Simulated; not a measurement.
System: CH3N (charge 0, singlet). SMILES: N=C
Coordinates optimised at B3LYP-D3(BJ)/def2-TZVP:
```
C
N 1 1.2631
H 2 1.0217 1 111.31
H 1 1.0903 2 118.89 3 -180.00
H 1 1.0949 4 116.21 2 -180.00
```
Charge 0, spin multiplicity 1.

Quantity: vertical triplet-singlet gap (E(triplet) - E(singlet); each state is the SCF solution reached for its spin), in kcal/mol. Correlated levels leave the core frozen unless marked. UHF or UKS for open shells. No spin-orbit coupling. No relativistic terms. Basis-set limits of correlation are two-point, X^-3; Hartree-Fock from the larger set.

CCSD(T)/CBS(def2-TZVPPD,def2-QZVPPD) gives 107.1 kcal/mol.

### Question
Another calculation gave 99.1 kcal/mol. Which level was it?
A) wB97X-V/def2-TZVPD
B) r2SCAN/def2-TZVPD
C) CAM-B3LYP/def2-TZVPD

### Answer
C, CAM-B3LYP/def2-TZVPD. The others give 94.8 (r2SCAN), 102.4 (wB97X-V) kcal/mol.
